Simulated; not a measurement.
Program: an electronic-structure code.

Basis-set series for C5H8 (`C=C/C=C/C`). Charge 0, multiplicity 1. All single points use the PBE0-D4/def2-TZVP geometry. It is one conformer, not always the lowest.

```xyz
13

C    -0.582   -2.547    0.486
C    -0.477   -1.250    0.775
C     0.011   -0.244   -0.142
C     0.113    1.053    0.157
C     0.611    2.107   -0.766
H    -0.296   -2.932   -0.488
H    -0.953   -3.262    1.209
H    -0.772   -0.900    1.762
H     0.309   -0.587   -1.133
H    -0.189    1.377    1.152
H     1.485    2.616   -0.348
H     0.889    1.691   -1.736
H    -0.148    2.879   -0.928
```

```
functional       basis  functions  energy (Eh)  HOMO (eV)  LUMO (eV)
   PBE0-D4  def2-TZVPP        267   -195.14219      -6.46      -0.60
   PBE0-D4  def2-QZVPP        525   -195.15303      -6.47      -0.64
   ωB97M-V  def2-TZVPP        267   -195.27464      -8.54       1.45
   ωB97M-V  def2-QZVPP        525   -195.28508      -8.55       1.39
```

Task: Give the rows for def2-SVP. (Estimate.)

Result: The calculation gave: 
| functional | basis | functions | energy (Eh) | HOMO (eV) | LUMO (eV) |
| --- | --- | --- | --- | --- | --- |
| PBE0-D4 | def2-SVP | 110 | -194.93055 | -6.41 | -0.48 |
| ωB97M-V | def2-SVP | 110 | -195.05023 | -8.49 | 1.64 |

Positive LUMOs are unbound and depend on the basis.

Wall-clock times of runs on this molecule (13 atoms): PBE0-D4/def2-SVP single point, 0.95 s; wB97M-V/def2-SVP single point, 3.4 s; PBE0-D4/def2-QZVPP single point, 7 s; wB97M-V/def2-TZVPP single point, 11 s; wB97M-V/def2-QZVPP single point, 17 s; PBE0-D4/def2-TZVP vibrational analysis, 2.5 min. They ran on 4 threads of Arm Neoverse V2. The hosts were shared, and the program was a development build.
